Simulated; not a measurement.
Mulliken charges of C2H2ClFO (`F[C@H]1O[C@@H]1Cl`) from ωB97M-V/def2-TZVPP (PBE0-D4/def2-TZVP geometry).

| atom | x (Å) | y (Å) | z (Å) | charge (e) |
| --- | --- | --- | --- | --- |
| F1 | -1.476 | -0.214 | 1.100 | -0.187 |
| C2 | -0.374 | 0.323 | 0.550 | 0.208 |
| O3 | 0.805 | -0.368 | 0.790 | -0.271 |
| C4 | 0.302 | -0.374 | -0.525 | 0.069 |
| Cl5 | 1.217 | 0.490 | -1.733 | -0.067 |
| H6 | -0.350 | 1.403 | 0.662 | 0.115 |
| H7 | -0.063 | -1.328 | -0.889 | 0.134 |

Question: By hand: the dipole of these point charges (1 e Å = 4.8032 D).

Answer: Σ q r = (-0.129, 0.132, -0.269) e Å, of length 0.326 e Å = 1.57 D.

Question: How does the dipole of the full density compare? (Best estimate.)

Answer: The calculation gave: (-0.137, 0.088, -0.145) e Å, 1.05 D; the point charges give 1.50 times that, at 16° from its direction.

Point charges leave out the atoms' own dipoles, such as those of lone pairs, and Mulliken's split depends on the basis, so the two needn't agree.

Wall-clock times of runs on this molecule (7 atoms): PBE0-D4/def2-TZVPP single point, 2.2 s; PBE0-D4/def2-TZVP vibrational analysis, 95 s. They ran on 2 threads of Intel Xeon Platinum 8375C. The hosts were shared with other jobs. The program was a development build.
